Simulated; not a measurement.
CH$_{4}$S, triplet, at the geometry of the source list (a higher spin typed on purpose: for a closed-shell molecule this is an excited state); PBE-D3BJ/aug-cc-pVDZ.

The program was given this input:
Input:
```yaml
crystal:
  periodic: [false, false, false]
  atoms:
    - {symbol: C, position_ang: [-0.50390000, -0.01360000, 0.01140000]}
    - {symbol: S, position_ang: [1.12520000, 0.78930000, -0.10180000]}
    - {symbol: H, position_ang: [-0.59580000, -0.52580000, 0.96380000]}
    - {symbol: H, position_ang: [-1.23950000, 0.78140000, -0.05410000]}
    - {symbol: H, position_ang: [-0.63110000, -0.70500000, -0.81550000]}
    - {symbol: H, position_ang: [1.84520000, -0.32630000, -0.00380000]}
basis:
  gaussian:
    orbitals: aug-cc-pVDZ
hamiltonian:
  xc: pbe
  dispersion: d3bj
magnetization: {spin_polarized: true, initial_magnetization: 2}
```

Output, abridged:

```
Functional definition: PBE
836 factors; their error is unknown
mean field evaluation 1: about -11915.7371 eV, gradient 4.5e1 eV
mean field evaluation 2: about -11883.2078 eV, gradient 7.5e1 eV
mean field evaluation 4: about -11925.2246 eV, gradient 1.3e1 eV
mean field evaluation 8: about -11926.5661 eV, gradient 9.1e-2 eV
mean field evaluation 16: about -11926.5501 eV, gradient 1.5e-5 eV
mean field -11926.55005892 eV, -438.2926305595 hartree, gradient 1.5e-5 eV, S^2 2.002855; 3 other end points of the search recorded, 0 dependent functions left out
reference -11926.55011103 eV, -438.2926324745 hartree; 14, 12 occupied and 72, 74 virtual orbitals, 836 factors
Total energy: -11926.63221931 eV, -438.2956498979 hartree
```
